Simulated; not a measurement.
Mulliken charges of C$_{2}$H$_{4}$FNO (`O/C=N/CF`) from ωB97M-V/def2-TZVPP (PBE0-D4/def2-TZVP geometry).

| atom | x (Å) | y (Å) | z (Å) | charge (e) |
| --- | --- | --- | --- | --- |
| O1 | -1.989 | 0.026 | 1.052 | -0.262 |
| C2 | -0.703 | -0.101 | 0.713 | 0.153 |
| N3 | -0.284 | 0.186 | -0.436 | -0.286 |
| C4 | 1.079 | 0.042 | -0.768 | 0.113 |
| F5 | 1.873 | -0.431 | 0.270 | -0.249 |
| H6 | -2.457 | 0.358 | 0.274 | 0.195 |
| H7 | -0.101 | -0.473 | 1.540 | 0.114 |
| H8 | 1.182 | -0.666 | -1.596 | 0.111 |
| H9 | 1.488 | 1.013 | -1.066 | 0.111 |

Task: By hand: the dipole of these point charges (1 e Å = 4.8032 D).

Result: Σ q r = (-0.044, 0.091, -0.262) e Å, of length 0.281 e Å = 1.35 D.

Task: How does the dipole of the full density compare? (An estimate is asked.)

Result: the program gave: (-0.116, 0.075, -0.171) e Å, 1.06 D; the point charges give 1.27 times that, at 23° from its direction.

Point charges leave out the atoms' own dipoles, such as those of lone pairs, and Mulliken's split depends on the basis, so the two needn't agree.

Wall times of runs on this molecule (9 atoms): PBE0-D4/def2-TZVPP single point, 3.2 s; B97M-V/def2-TZVPP single point, 11 s; wB97M-V/def2-TZVPP single point, 12 s; PBE0-D4/def2-TZVP relaxation, 29 s; PBE0-D4/def2-TZVP vibrational analysis, 2.2 min. They ran on 2 threads of Arm Neoverse V1. The hosts were shared, and the program was a development build.
